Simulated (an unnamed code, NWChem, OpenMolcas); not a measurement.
## Worked example: vertical ionisation energy of C4H11N (tert-butylamine)

C4H11N has 16 atoms, charge 0, and is taken as a singlet. As SMILES, `CC(C)(C)N`. Geometry: relaxed at PBE0-D4/def2-TZVP. This is one conformer, not always the lowest.

```tsv
atom	x (Å)	y (Å)	z (Å)
C	-0.2396	0.6586	-1.3387
C	-0.0605	0.0978	0.0659
C	1.3553	0.3689	0.5571
C	-0.3258	-1.4087	0.0588
N	-0.9774	0.8221	0.9479
H	-0.0508	1.7337	-1.3442
H	-1.2601	0.4908	-1.6964
H	0.4435	0.1773	-2.0423
H	1.4921	-0.0095	1.5748
H	1.5547	1.4421	0.5647
H	2.0923	-0.1218	-0.0828
H	-0.2127	-1.8248	1.0642
H	0.3655	-1.9382	-0.6033
H	-1.3440	-1.6192	-0.2814
H	-0.8963	0.4710	1.8960
H	-1.9363	0.6600	0.6599
```

Both states at this one shape; open shells run unrestricted unless said. 1 Eh = 27.2114 eV.

| level | program | singlet C4H11N (Eh) | doublet C4H11N+ (Eh) |
| --- | --- | --- | --- |
| BP86/MINI | NWChem | -212.041326 | -211.660118 |
| TPSS/6-31G* (spherical functions) | OpenMolcas | -213.827548 | -213.508502 |
| BHLYP/6-31G* (spherical functions) | unnamed code | -213.656265 | -213.328300 |
| wB97X/6-31G* (spherical functions) | unnamed code | -213.744157 | -213.410088 |

**Question.** Work out the vertical ionisation energy at each level.

**Answer.** 
1. BP86/MINI: -211.660118 − (-212.041326) = 0.381208 Eh = 10.37 eV.
2. TPSS/6-31G* (spherical functions): -213.508502 − (-213.827548) = 0.319046 Eh = 8.68 eV.
3. BHLYP/6-31G* (spherical functions): -213.328300 − (-213.656265) = 0.327965 Eh = 8.92 eV.
4. wB97X/6-31G* (spherical functions): -213.410088 − (-213.744157) = 0.334069 Eh = 9.09 eV.

No measured value is set beside it here; the levels span 8.68 to 10.37 eV. Minimal sets are far from the basis-set limit.

Wall times with 16 atoms in the input: unnamed code (4 runs), 8.7 to 78 s each. They ran on one thread of various AMD EPYC, Arm Neoverse and Intel Xeon processors. Each time covers all that its run computed. The hosts were shared, so the times are rough. The unnamed code was a development build.
